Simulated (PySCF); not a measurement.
Geometry:
| atom | x (Å) | y (Å) | z (Å) |
| --- | --- | --- | --- |
| C1 | 1.946 | -0.218 | 0.268 |
| C2 | 0.704 | 0.194 | 0.060 |
| Cl3 | 0.339 | 1.897 | 0.040 |
| O4 | -0.308 | -0.658 | -0.162 |
| C5 | -1.636 | -0.180 | -0.217 |
| H6 | 2.162 | -1.269 | 0.280 |
| H7 | 2.751 | 0.474 | 0.414 |
| H8 | -2.251 | -1.059 | -0.397 |
| H9 | -1.929 | 0.289 | 0.726 |
| H10 | -1.769 | 0.535 | -1.033 |

- shieldings: GIAO PBE0/pcSseg-1
- GFN2-xTB structure
- run in PySCF 2.14
- no solvent, non-relativistic Hamiltonian, one averaged value for each set of equivalent atoms, one conformer

δ = σ(ref) − σ, references computed at the same level: ¹³C (σref 186.93) and ¹H (σref 31.72) vs TMS; ³⁵Cl (σref 949.78) against HCl; H2O for ¹⁷O (σref 336.08).

```tsv
atoms	nucleus	count	δ (ppm)
O4	¹⁷O	1	115.1
Cl3	³⁵Cl	1	?
C1	¹³C	1	90.6
H6	¹H	1	?
H8/H9/H10	¹H	3	3.81
C5	¹³C	1	57.8
C2	¹³C	1	160.4
H7	¹H	1	4.38
```

Q: Fill in the missing shifts.

A: 
- H6: 4.54 ppm, hydrogen on a β carbon of an enol-ether or enamine type C=C; lone-pair donation from O or N shields it, upfield of ordinary alkene protons
- Cl3: 228 ppm, chlorine bonded to C

Carbons that carry Cl, above all several Cl atoms, come out too deshielded, partly because spin–orbit coupling is missing. Shifts are as computed. Against solution values, carbons near 30 ppm lie about +3 ppm off and those near 130 ppm about +5 ppm; carbons on Cl a further +6 ppm (rms about the fit 2.1 ppm; single classes can miss by 10 ppm). Of 1328 compounds with measured shifts, 309 miss one by over three times the rms of a fit or turn the order of signals round; such compounds aren't used in these exercises. Signals without a measured value on file couldn't be tested in this way; 1H shifts scatter by 0.2 ppm about their fit, and single ones miss by 0.5 ppm. Experimental scales use liquid or dissolved standards, which lie at an offset from isolated H2O (liquid H2O: subtract about 36 ppm).

The PBE0/pcSseg-1 NMR shielding run behind this (10 atoms in its input) took 11 s of wall time on one thread of Arm Neoverse V1, with a peak memory of 0.51 GiB. The host was shared with other jobs.
